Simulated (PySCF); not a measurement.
Gas-phase reaction: 2 (CH3)3Si + 2 CH3COOH ⇌ H2CSiH2 + 3 C3H6 (propylene) + Si(OH)4

Method: PySCF energies plus ideal-gas RRHO corrections (1 bar). † marks an energy on the PBE0/def2-TZVP geometry and frequencies; other levels use their own. 6-31G* has spherical d functions here. Open shells (unrestricted): (CH3)3Si (multiplicity 2); the rest are closed-shell singlets. B3LYP is the form with VWN-RPA correlation. (CH3)3Si, H2CSiH2: computed as isolated molecules; such fragments, hydroxides, amides, oligomers or adducts are transient or little studied in the gas.

PBE0/def2-QZVP† gives ΔH°(298 K) = -181 kJ.

Task: What do PBE0/def2-SVP†, B3LYP/6-31G*, HF/6-31G* give?

Result: PBE0/def2-SVP†: -74 kJ; B3LYP/6-31G*: -139 kJ; HF/6-31G*: -106 kJ. For scale, ΔH°(298 K) is -181 kJ at this level, -238 kJ at ωB97M-V/def2-TZVP†, and runs from -257 to -74 kJ over the 18 levels computed.
